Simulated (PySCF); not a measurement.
# C4H10S (isobutyl mercaptan) at 4 levels

Aim: a comparison of 4 runs (HF/def2-SVP, PBE0/3-21G, PBE0/def2-SVP, MP2/3-21G) of C4H10S (isobutyl mercaptan). 

The results are computed with PySCF 2.14.0.

**1. The structure to begin with**

The species is C4H10S (15 atoms), typed as a singlet with charge 0. As SMILES, `CC(C)CS`. Geometry: relaxed at PBE0-D4/def2-TZVP.

Bond lengths: C1–C2 1.522 Å, C2–C3 1.522 Å, C2–C4 1.524 Å, C4–S5 1.818 Å, C1–H6 1.092 Å, C1–H7 1.095 Å, C1–H8 1.092 Å, C2–H9 1.097 Å, C3–H10 1.093 Å, C3–H11 1.095 Å, C3–H12 1.092 Å, C4–H13 1.091 Å, C4–H14 1.094 Å, S5–H15 1.341 Å. Some angles: C1–C2–C3 110.9°, C1–C2–C4 112.1°, C3–C2–C4 109.4°, C2–C4–S5 110.7°, C1–C2–H9 108.5°, C3–C2–H9 108.3°, C4–C2–H9 107.6°, C2–C1–H6 112.0°, C2–C1–H7 110.5°, C2–C1–H8 110.7°.

**2. Energy and gradient at HF/def2-SVP (run 1)**

Input file input.xyz:

```xyz
15

C     -1.056000    -0.674500     0.878000
C      0.232300    -0.022700     0.397700
C      1.263900    -1.075300     0.015900
C     -0.002200     0.908500    -0.785200
S     -1.078400     2.294700    -0.308900
H     -1.799000     0.064600     1.183900
H     -1.499300    -1.281100     0.081800
H     -0.862800    -1.330600     1.729900
H      0.643000     0.580300     1.217100
H      2.207500    -0.619700    -0.294600
H      0.900500    -1.693400    -0.811100
H      1.472000    -1.739200     0.858200
H      0.951100     1.311200    -1.132100
H     -0.465300     0.354500    -1.606500
H     -0.981000     2.972600    -1.462400
```

Input file input.py:

```python
import pyscf.grad
from pyscf import gto, scf

mol = gto.M(
    atom='input.xyz',
    charge=0,
    spin=0,
    max_memory=1860,
    basis='def2-svp',
    verbose=4,
)

mf = scf.RHF(mol)
mf.conv_tol = 1e-10
mf.kernel()
if not mf.converged:
    mf = mf.newton().run(mf.mo_coeff, mf.mo_occ)

e_tot = mf.e_tot
print('Final energy', e_tot)
grad = mf.Gradients().kernel()
dip = mf.dip_moment()
pop, q = mf.mulliken_pop()
```

The run is started by

```
OMP_NUM_THREADS=1 python input.py
```

The log of the run:

```text
PySCF version 2.14.0

[... 71 lines left out ...]
converged SCF energy = -554.587715402059
Final energy -554.5877154020586
[... 11 lines left out ...]
Dipole moment(X, Y, Z, Debye):  0.99620, -0.81458, -0.97213
[... 101 lines left out ...]
pop of  10 H 2s           0.19218
pop of  10 H 2px          0.00505
pop of  10 H 2py          0.00819
pop of  10 H 2pz          0.01188
pop of  11 H 1s           0.75730
pop of  11 H 2s           0.18231
pop of  11 H 2px          0.00415
pop of  11 H 2py          0.00894
pop of  11 H 2pz          0.01221
pop of  12 H 1s           0.75864
pop of  12 H 2s           0.15326
pop of  12 H 2px          0.01454
pop of  12 H 2py          0.00475
pop of  12 H 2pz          0.00456
pop of  13 H 1s           0.75762
pop of  13 H 2s           0.15925
pop of  13 H 2px          0.00592
pop of  13 H 2py          0.00639
pop of  13 H 2pz          0.01117
pop of  14 H 1s           0.72333
pop of  14 H 2s           0.18629
pop of  14 H 2px          0.00614
pop of  14 H 2py          0.00881
pop of  14 H 2pz          0.01699
 ** Mulliken atomic charges  **
charge of    0C =      0.00532
charge of    1C =     -0.24477
charge of    2C =      0.00748
charge of    3C =     -0.08004
charge of    4S =     -0.11238
charge of    5H =      0.05081
charge of    6H =      0.02276
charge of    7H =      0.03205
charge of    8H =      0.04618
charge of    9H =      0.03078
charge of   10H =      0.02438
charge of   11H =      0.03509
charge of   12H =      0.06425
charge of   13H =      0.05965
charge of   14H =      0.05843
```

It took 35 s on 1 thread of Intel Xeon at 2.70GHz, shared host; peak memory 0.34 GiB.

**3. Energy and gradient at PBE0/3-21G (run 2)**

Input file job.py:

```python
# CC(C)CS
import pyscf.grad
from pyscf import gto, dft

mol = gto.M(
    atom='''
C       -1.056000      -0.674500       0.878000
C        0.232300      -0.022700       0.397700
C        1.263900      -1.075300       0.015900
C       -0.002200       0.908500      -0.785200
S       -1.078400       2.294700      -0.308900
H       -1.799000       0.064600       1.183900
H       -1.499300      -1.281100       0.081800
H       -0.862800      -1.330600       1.729900
H        0.643000       0.580300       1.217100
H        2.207500      -0.619700      -0.294600
H        0.900500      -1.693400      -0.811100
H        1.472000      -1.739200       0.858200
H        0.951100       1.311200      -1.132100
H       -0.465300       0.354500      -1.606500
H       -0.981000       2.972600      -1.462400
''',
    verbose=4,
    basis='3-21g',
    max_memory=1860,
)

ks = dft.RKS(mol)
ks.xc = 'pbe0'
ks.conv_tol = 1e-10
ks.grids.level = 5
ks.kernel()
if not ks.converged:
    ks = ks.newton().run(ks.mo_coeff, ks.mo_occ)

energy = ks.e_tot
print('Final energy', energy)
grad = ks.Gradients().kernel()
dip = ks.dip_moment()
pop, q = ks.mulliken_pop()
```

The run is started by

```
OMP_NUM_THREADS=1 python job.py
```

The log of the run:

```text
PySCF version 2.14.0

[... 80 lines left out ...]
converged SCF energy = -553.466909077024
Final energy -553.4669090770235
[... 12 lines left out ...]
Dipole moment(X, Y, Z, Debye):  1.17660, -0.97874, -1.23041
[... 46 lines left out ...]
pop of  4 S 3pz           0.80540
pop of  4 S 4px           0.75631
pop of  4 S 4py           0.41551
pop of  4 S 4pz           0.54485
pop of  5 H 1s            0.46274
pop of  5 H 2s            0.29453
pop of  6 H 1s            0.46285
pop of  6 H 2s            0.32682
pop of  7 H 1s            0.46476
pop of  7 H 2s            0.31949
pop of  8 H 1s            0.46238
pop of  8 H 2s            0.29281
pop of  9 H 1s            0.46502
pop of  9 H 2s            0.32063
pop of  10 H 1s           0.46294
pop of  10 H 2s           0.32431
pop of  11 H 1s           0.46413
pop of  11 H 2s           0.31475
pop of  12 H 1s           0.46363
pop of  12 H 2s           0.28030
pop of  13 H 1s           0.46173
pop of  13 H 2s           0.28641
pop of  14 H 1s           0.44829
pop of  14 H 2s           0.46356
 ** Mulliken atomic charges  **
charge of    0C =     -0.60327
charge of    1C =     -0.31614
charge of    2C =     -0.59300
charge of    3C =     -0.69971
charge of    4S =      0.05419
charge of    5H =      0.24272
charge of    6H =      0.21033
charge of    7H =      0.21575
charge of    8H =      0.24481
charge of    9H =      0.21435
charge of   10H =      0.21275
charge of   11H =      0.22112
charge of   12H =      0.25608
charge of   13H =      0.25186
charge of   14H =      0.08815
```

Run time: 40 s. Hardware: 1 thread of Intel Xeon at 2.70GHz, shared host; peak memory 0.72 GiB.

Run 3 isn't shown in full; the table further down has it.

**4. Energy and forces at MP2/3-21G (run 4)**

Input file run.py:

```python
import pyscf.grad
from pyscf import gto, scf, mp

system = gto.M(
    atom=[
    ('C', (-1.056000, -0.674500, 0.878000)),
    ('C', (0.232300, -0.022700, 0.397700)),
    ('C', (1.263900, -1.075300, 0.015900)),
    ('C', (-0.002200, 0.908500, -0.785200)),
    ('S', (-1.078400, 2.294700, -0.308900)),
    ('H', (-1.799000, 0.064600, 1.183900)),
    ('H', (-1.499300, -1.281100, 0.081800)),
    ('H', (-0.862800, -1.330600, 1.729900)),
    ('H', (0.643000, 0.580300, 1.217100)),
    ('H', (2.207500, -0.619700, -0.294600)),
    ('H', (0.900500, -1.693400, -0.811100)),
    ('H', (1.472000, -1.739200, 0.858200)),
    ('H', (0.951100, 1.311200, -1.132100)),
    ('H', (-0.465300, 0.354500, -1.606500)),
    ('H', (-0.981000, 2.972600, -1.462400)),
],
    basis='3-21g',
    verbose=3,
    max_memory=1860,
)

mf = scf.RHF(system)
mf.conv_tol = 1e-10
mf.kernel()
if not mf.converged:
    mf = mf.newton().run(mf.mo_coeff, mf.mo_occ)

pt = mp.MP2(mf, frozen=9).run()
e_tot = pt.e_tot
print('E = %.10f Eh' % e_tot)
grad = pt.Gradients().kernel()
mf.analyze()
```

The run is started by

```
OMP_NUM_THREADS=1 python run.py
```

The log of the run:

```text
converged SCF energy = -551.983830389683
[... 14 lines left out ...]
MO #3   energy= -11.1824229371405  occ= 2
[... 5 lines left out ...]
MO #9   energy= -6.57114138348931  occ= 2
[... 5 lines left out ...]
MO #15  energy= -0.650608182475816 occ= 2
[... 5 lines left out ...]
MO #21  energy= -0.4876480799565   occ= 2
[... 5 lines left out ...]
MO #27  energy= 0.23576677177478   occ= 0
[... 5 lines left out ...]
MO #33  energy= 0.346782178026089  occ= 0
[... 5 lines left out ...]
MO #39  energy= 0.45535720747513   occ= 0
[... 5 lines left out ...]
MO #45  energy= 0.915603522643166  occ= 0
[... 5 lines left out ...]
MO #51  energy= 1.13924238163166   occ= 0
[... 5 lines left out ...]
MO #57  energy= 1.34418352704645   occ= 0
[... 5 lines left out ...]
MO #63  energy= 1.44363169664242   occ= 0
[... 5 lines left out ...]
MO #69  energy= 2.59789787361372   occ= 0
[... 16 lines left out ...]
Dipole moment(X, Y, Z, Debye):  1.20782, -1.03039, -1.19381
```

Wall time 6.9 s (1 thread of Intel Xeon at 2.70GHz, shared host); peak memory 0.3 GiB.

**5. The series**

```tsv
run	level	integration grid	frozen core orbitals	energy (Eh)	dipole moment (D) of the reference	HOMO energy (eV)	LUMO energy (eV)	wall time
1	HF/def2-SVP	–	–	-554.587715	1.61	-9.49	4.26	35 s
2	PBE0/3-21G	5	–	-553.466909	1.96	-6.63	1.48	40 s
3	PBE0/def2-SVP	5	–	-556.064903	1.54	-6.51	0.98	81 s
4	MP2/3-21G	–	9	-552.410302	1.99	-9.67	5.23	6.9 s
```

**6. Summary of results**

| quantity | value |
| --- | --- |
| run 4: total energy | -552.41030 Eh |
| run 4: dipole moment (Hartree–Fock density) | 1.99 D |
| run 4: HOMO energy (Hartree–Fock orbitals) | -9.67 eV |
| run 4: LUMO energy (Hartree–Fock orbitals) | 5.23 eV |
| run 4: HOMO–LUMO gap (Hartree–Fock orbitals) | 14.91 eV |
| run 4: correlation energy (9 core orbitals frozen) | -426.5 mEh |
| run 4: largest force on an atom | 1.902 eV/Å |

**Reading.** Among the runs that give it from their own density at one geometry, the dipole moment runs from 1.54 D (PBE0/def2-SVP) to 1.96 D (PBE0/3-21G). Among the runs that give it from their own density at one geometry, the HOMO–LUMO gap runs from 7.49 eV (PBE0/def2-SVP) to 13.75 eV (HF/def2-SVP). Exact exchange widens orbital gaps. All runs together took 2.7 min, the longest 81 s.
